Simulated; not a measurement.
Input for the program: R-PBE/def2-TZVPPD on BF3 (SMILES FB(F)F) with ghost functions, monomers drawn apart or pushed together. Files ending in .json are basis or fitting sets from the Basis Set Exchange.

Input:
```yaml
crystal:
  periodic: [false, false, false]
  atoms:
    - {symbol: F, position_ang: [-1.12754800, -0.83537892, 0.69297262]}
    - {symbol: B, position_ang: [-0.00733229, -0.08964472, 0.96186176]}
    - {symbol: F, position_ang: [0.00315175, 1.14889885, 0.37091927]}
    - {symbol: F, position_ang: [1.17295726, -0.78058983, 0.84861568]}
basis:
  gaussian:
    orbitals: def2-TZVPPD.json
    ghost_atoms:
      - {symbol: N, position_ang: [-0.14518291, 0.29760553, 2.86359517]}
      - {symbol: H, position_ang: [-1.00117569, 0.81122489, 3.05496248]}
      - {symbol: H, position_ang: [-0.15612311, -0.56756228, 3.39699560]}
      - {symbol: H, position_ang: [0.64741924, 0.85811973, 3.16485247]}
hamiltonian:
  xc: {name: PBE}
scf: {lower_state_search: off}
```

Program output:

```
WARN dft: RAYON_NUM_THREADS=2 ignored (pool sized by the plan → 2); use --threads N
Functional definition: PBE
these checks for a lower state are left out or cut short: stability, starts, cluster_reference, orbital_swaps, neighbouring_geometries, increment
integrals: 0.15 GiB planned
1089 factors; their error is unknown
mean field: 1.17 GiB planned
mean field evaluation 1: about -8822.6662 eV, gradient 5.1e1 eV
mean field evaluation 2: about -8811.0367 eV, gradient 1.0e2 eV
mean field evaluation 4: about -8826.1534 eV, gradient 1.3e0 eV
mean field evaluation 8: about -8826.1509 eV, gradient 1.2e-1 eV
mean field evaluation 16: about -8826.1509 eV, gradient 1.1e-5 eV
mean field -8826.15091897 eV, -324.3550636923 hartree, gradient 1.8e-7 eV, S^2 0.000000; 0 other end points of the search recorded, 0 dependent functions left out
reference -8826.15097424 eV, -324.3550657235 hartree; 16, 16 occupied and 229, 229 virtual orbitals, 1089 factors
Total energy: -8826.15097424 eV, -324.3550657235 hartree
Checks for a lower state left out: stability, starts, cluster_reference, orbital_swaps, neighbouring_geometries, increment
```

The run converged.

Cost: roughly 2.1 core-seconds.
